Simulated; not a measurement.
**[PH2]− (phosphanide) at 6 levels**

We compute a comparison of 6 runs (HF/3-21G, BHLYP/3-21G, SVWN5/6-31G*, UPBE0/6-31G*, r2SCAN0/6-31G*, CCSDTQ/6-31G*) of [PH2]− (phosphanide). 

Program for the calculation: unnamed code.

2 further runs of the same task are left out: 2 that didn't finish.

### 1 The system as given

[PH2]− has 3 atoms, charge -1, and is taken as a singlet. SMILES: `[PH2-]`. The H2–P1 distance was set to 2.690 Å, away from the relaxed value. At this shape a bond of the SMILES string is far longer than usual.

Bond lengths: P1–H3 1.345 Å.

### 2 The energy at HF/3-21G (run 1)

input.yaml

```yaml
crystal:
  periodic: [false, false, false]
  atoms:
    - {symbol: P, position_ang: [0.892262, -1.577420, 0.324972]}
    - {symbol: H, position_ang: [0.105590, 0.990220, 0.165130]}
    - {symbol: H, position_ang: [-0.211158, -1.980490, -0.330258]}
basis:
  gaussian:
    orbitals: 3-21G.json
total_charge: -1
hamiltonian:
  xc: hf
accuracy: high
```

The basis set 3-21G is read from a file made from the Basis Set Exchange's data (not shown).

Command:

```console
$ dft run input.yaml --threads 1 --pin off --max-ram 2610MiB --events-out events.jsonl --progress --plain --runs-dir runs
```

The program printed:

```text
Warning: RAYON_NUM_THREADS=1 ignored (pool sized by the plan → 1); use --threads N
Functional definition: HF
  name "HF"
  exchange = exact_x
  correlation = 0
317 factors; integrals over basis functions are off by at most 4.1e-9 eV
mean field evaluation 1: about -9251.0005 eV, gradient 1.2e1 eV
mean field evaluation 2: about -9251.0022 eV, gradient 1.2e1 eV
mean field evaluation 4: about -9251.6819 eV, gradient 1.0e0 eV
mean field evaluation 8: about -9251.6881 eV, gradient 8.7e-4 eV
mean field -9251.68805172 eV, -339.9932648813 hartree, gradient 5.7e-8 eV, S^2 0.000000; 0 other end points of the search recorded, 0 dependent functions left out
reference -9251.68805172 eV, -339.9932648813 hartree; 9, 9 occupied and 8, 8 virtual orbitals, 317 factors
Total energy: -9251.68805172 eV, -339.9932648813 hartree
```

Wall time 0.08 s (1 thread of Arm Neoverse V1, shared host).

### 3 The energy at BHLYP/3-21G (run 2)

molecule.yaml

```yaml
crystal:
  periodic: [false, false, false]
  atoms:
    - symbol: P
      position_ang: [0.892262, -1.577420, 0.324972]
    - symbol: H
      position_ang: [0.105590, 0.990220, 0.165130]
    - symbol: H
      position_ang: [-0.211158, -1.980490, -0.330258]
basis:
  gaussian:
    orbitals: 3-21G.json
total_charge: -1
hamiltonian:
  xc: {name: BHLYP}
accuracy: high
```

The basis set 3-21G is read from a file made from the Basis Set Exchange's data (not shown).

Command:

```console
$ dft run molecule.yaml --threads 1 --pin off --max-ram 2610MiB --events-out events.jsonl --progress --plain --runs-dir runs
```

The program printed:

```text
Warning: RAYON_NUM_THREADS=1 ignored (pool sized by the plan → 1); use --threads N
Functional definition: BHLYP
  name "BHLYP"
  parameter a = 0.5
  exchange = (1 - a)*b88_x + a*exact_x
  correlation = lyp_c
317 factors; integrals over basis functions are off by at most 4.1e-9 eV
mean field evaluation 1: about -9268.6224 eV, gradient 1.4e1 eV
mean field evaluation 2: about -9267.3936 eV, gradient 2.0e1 eV
mean field evaluation 4: about -9269.6681 eV, gradient 1.9e-1 eV
mean field evaluation 8: about -9269.6651 eV, gradient 1.5e-3 eV
mean field evaluation 16: about -9269.6651 eV, gradient 4.8e-8 eV
mean field -9269.66512324 eV, -340.6539100745 hartree, gradient 3.8e-8 eV, S^2 0.000000; 0 other end points of the search recorded, 0 dependent functions left out
reference -9269.66514140 eV, -340.6539107419 hartree; 9, 9 occupied and 8, 8 virtual orbitals, 317 factors
Total energy: -9269.66514140 eV, -340.6539107419 hartree
```

It took 0.56 s on 1 thread of Arm Neoverse V1, shared host.

Runs 3 to 5 aren't shown in full; the table further down has their settings and results.

### 4 The energy at CCSDTQ/6-31G(d) (spherical functions) (run 6)

run.yaml

```yaml
crystal:
  periodic: [false, false, false]
  atoms:
    - symbol: P
      position_ang: [0.892262, -1.577420, 0.324972]
    - symbol: H
      position_ang: [0.105590, 0.990220, 0.165130]
    - symbol: H
      position_ang: [-0.211158, -1.980490, -0.330258]
basis:
  gaussian:
    orbitals: 6-31G_st_-spherical.json
total_charge: -1
correlation:
  method: ccsdtq
  frozen_orbitals: {H: 0, P: 5}
accuracy: high
scf:
  omitted_lower_state_checks: [cluster_reference, increment]
```

The basis set 6-31G* is read from a file made from the Basis Set Exchange's data (not shown).

Command:

```console
$ dft run run.yaml --threads 1 --pin off --max-ram 2610MiB --events-out events.jsonl --progress --plain --runs-dir runs
```

The program printed:

```text
Warning: RAYON_NUM_THREADS=1 ignored (pool sized by the plan → 1); use --threads N
Functional definition: HF
  name "HF"
  exchange = exact_x
  correlation = 0
these checks for a lower state are left out or cut short: cluster_reference, increment
378 factors; integrals over basis functions are off by at most 3.4e-9 eV
mean field evaluation 1: about -9297.6795 eV, gradient 1.3e1 eV
mean field evaluation 2: about -9297.6801 eV, gradient 1.3e1 eV
mean field evaluation 4: about -9298.4911 eV, gradient 1.2e0 eV
mean field evaluation 8: about -9298.5017 eV, gradient 7.7e-4 eV
mean field -9298.50174249 eV, -341.7136362856 hartree, gradient 2.0e-8 eV, S^2 0.000000; 0 other end points of the search recorded, 0 dependent functions left out; unrestricted orbitals would lower it
5 core orbitals not correlated: weight in the atoms' cores, before any rotation towards them, 1.000 or more for the frozen orbitals, at most 0.000 for the correlated occupied ones
reference -9298.50174249 eV, -341.7136362856 hartree; 4, 4 occupied and 13, 13 virtual orbitals, 378 factors
second order -2.93979474 eV of doubles, -0.00000000 eV of singles
cycle   1  -3.48189825 eV  change   -5.4e-1 eV  update   1.3e-1
cycle   2  -3.87804168 eV  change   -4.0e-1 eV  update   7.4e-2
cycle   3  -4.23930662 eV  change   -3.6e-1 eV  update   5.7e-2
cycle   4  -4.20714778 eV  change    3.2e-2 eV  update   1.6e-2
cycle   5  -4.23246784 eV  change   -2.5e-2 eV  update   6.7e-3
cycle   6  -4.23153354 eV  change    9.3e-4 eV  update   2.6e-3
cycle   7  -4.22679213 eV  change    4.7e-3 eV  update   1.3e-3
cycle   8  -4.22912114 eV  change   -2.3e-3 eV  update   7.3e-4
cycle   9  -4.22985930 eV  change   -7.4e-4 eV  update   2.8e-4
cycle  10  -4.22929366 eV  change    5.7e-4 eV  update   1.2e-4
cycle  11  -4.22937245 eV  change   -7.9e-5 eV  update   4.1e-5
cycle  12  -4.22936018 eV  change    1.2e-5 eV  update   1.8e-5
cycle  13  -4.22937700 eV  change   -1.7e-5 eV  update   8.5e-6
cycle  14  -4.22937697 eV  change    3.3e-8 eV  update   4.0e-6
cycle  15  -4.22937460 eV  change    2.4e-6 eV  update   1.9e-6
cycle  16  -4.22937402 eV  change    5.8e-7 eV  update   8.6e-7
cycle  17  -4.22937437 eV  change   -3.5e-7 eV  update   4.4e-7
cycle  18  -4.22937446 eV  change   -8.6e-8 eV  update   1.3e-7
cycle  19  -4.22937455 eV  change   -9.3e-8 eV  update   6.8e-8
cycle  20  -4.22937453 eV  change    2.0e-8 eV  update   3.4e-8
cycle  21  -4.22937452 eV  change    1.4e-8 eV  update   2.1e-8
cycle  22  -4.22937452 eV  change   -6.3e-9 eV  update   1.0e-8
cycle  23  -4.22937453 eV  change   -2.7e-9 eV  update   4.6e-9
cycle  24  -4.22937453 eV  change   -1.8e-9 eV  update   2.0e-9
cycle  25  -4.22937453 eV  change    1.1e-9 eV  update  8.9e-10
cycle  26  -4.22937453 eV  change   5.8e-10 eV  update  3.9e-10
cycle  27  -4.22937453 eV  change   3.7e-10 eV  update  1.4e-10
Total energy: -9302.73111701 eV, -341.8690629327 hartree
Checks for a lower state left out: cluster_reference, increment
```

It took 7.5 s on 1 thread of Arm Neoverse V1, shared host; peak memory 0.15 GiB.

### 5 The series

```csv
run,level,frozen core orbitals,energy (Eh),wall time
1,HF/3-21G,–,-339.993265,0.08 s
2,BHLYP/3-21G,–,-340.653911,0.56 s
3,SVWN5/6-31G* (spherical functions),–,-341.107994,0.5 s
4,UPBE0/6-31G* (spherical functions),–,-342.262408,5.4 s
5,r2SCAN0/6-31G* (spherical functions),–,-342.356093,1.5 s
6,CCSDTQ/6-31G* (spherical functions),5,-341.869063,7.5 s
```

### 6 What came out

```
                                          quantity          value
                               run 6: total energy  -341.86906 Eh
run 6: correlation energy (5 core orbitals frozen)     -155.4 mEh
                              run 6: T1 diagnostic          0.059
```

**Reading.** Totals of different functionals can't be ranked against each other. In run 6 the log says that unrestricted orbitals would lower the reference, so the values rest on an unstable closed-shell determinant (other closed-shell runs at this shape may share the fault). Spin contamination of the reference: run 4 ⟨S²⟩ = 0.51. All runs together took 16 s, the longest 7.5 s.
